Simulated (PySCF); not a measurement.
Screening by computed properties: pick the candidate that meets the target.

Each SMILES stands for a single optimised conformer of the isolated species (atoms past krypton carry core potentials, spin–orbit coupling is left out); the electronic structure was computed with PySCF and density fitting.

Dipoles, sizes and rotational constants follow the conformer. The torsions of the flexible species, by atom-mapped SMILES:
- `[CH3:1]/[CH:2]=[CH:3]/[O:4][CH3:5]`: C2–C3–O4–C5 0°
- `[CH2:1]=[CH:2][CH2:3][O:4][CH3:5]`: C1–C2–C3–O4 -132°, C2–C3–O4–C5 -178°

The conformers of `C=C[C@@H]1CC[C@H](B(O)O)C1` aren't listed.

Question: Wanted: HOMO–LUMO gap below 6.7 eV (CAM-B3LYP/def2-SVPD) and static isotropic polarisability below 90 au (CAM-B3LYP/def2-SVPD), at PBE0-D3(BJ)/def2-SVP geometries. Which candidate meets both?
A. `[O+]#[C-]->[Ag][C](F)(F)F` (C2AgF3O)
B. `B([C@@H]1C[C@H](C=C)CC1)(O)O` (C7H13BO2)
C. `[O]=[Ti]=[O]` (TiO2)
D. `[OH][Ti]([Cl])([Cl])[Cl]` (Cl3HOTi)
E. `BC` (CH5B)

Answer: C. Computed values:
| species | HOMO–LUMO gap | static isotropic polarisability |
| --- | --- | --- |
| [O]=[Ti]=[O] (TiO2) | 6.64 eV | 31.6 au |
| [O+]#[C-]->[Ag][C](F)(F)F (C2AgF3O) | 6.75 eV | 56.2 au |
| [OH][Ti]([Cl])([Cl])[Cl] (Cl3HOTi) | 8.28 eV | 83.3 au |
| B([C@@H]1C[C@H](C=C)CC1)(O)O (C7H13BO2) | 8.66 eV | 103.6 au |
| BC (CH5B) | 10.36 eV | 29.8 au |

Question: Wanted: smallest rotational constant below 1.5 GHz (PBE0-D3(BJ)/def2-SVP) and vertical ionisation energy below 11 eV (ΔSCF CAM-B3LYP/def2-SVPD), at PBE0-D3(BJ)/def2-SVP geometries. Which candidate meets both?
A. `C/C=C/OC` (C4H8O)
B. `[O+]#[C-]->[Ag][C](F)(F)F` (C2AgF3O)
C. `BC` (CH5B)
D. `C=CCOC` (C4H8O)

Answer: B. Computed values:
```
                            species  smallest rotational constant  vertical ionisation energy
[O+]#[C-]->[Ag][C](F)(F)F (C2AgF3O)                     0.767 GHz                     9.47 eV
                     C=CCOC (C4H8O)                     2.248 GHz                     9.69 eV
                   C/C=C/OC (C4H8O)                     2.344 GHz                     8.56 eV
                          BC (CH5B)                    19.632 GHz                    11.82 eV
```

Question: Wanted: lowest singlet excitation below 4 eV (TDDFT CAM-B3LYP/def2-SVPD) and electronic spatial extent ⟨r²⟩ about the centre of nuclear charge below 400 bohr² (CAM-B3LYP/def2-SVPD), at PBE0-D3(BJ)/def2-SVP geometries. Which candidate meets both?
A. `[O]=[Ti]=[O]` (TiO2)
B. `C/C=C/OC` (C4H8O)
C. `COCC=C` (C4H8O)
D. `BC` (CH5B)

Answer: A. Computed values:
```csv
species,lowest singlet excitation,electronic spatial extent ⟨r²⟩ about the centre of nuclear charge
[O]=[Ti]=[O] (TiO2),3.03 eV,189 bohr²
BC (CH5B),5.83 eV,106 bohr²
C/C=C/OC (C4H8O),6.26 eV,552 bohr²
COCC=C (C4H8O),6.95 eV,578 bohr²
```

Wall times: PBE0-D3(BJ)/def2-SVP geometry optimisation (4 runs, 7 to 13 atoms), 7.2 to 49 s each; TDDFT CAM-B3LYP/def2-SVPD (7 runs, 3 to 23 atoms), 4.2 s to 3.6 min each. They ran on one thread of AMD EPYC or Arm Neoverse V1 (where recorded). The times give a sense of scale, and aren't a controlled comparison. Some hosts were shared with other jobs.
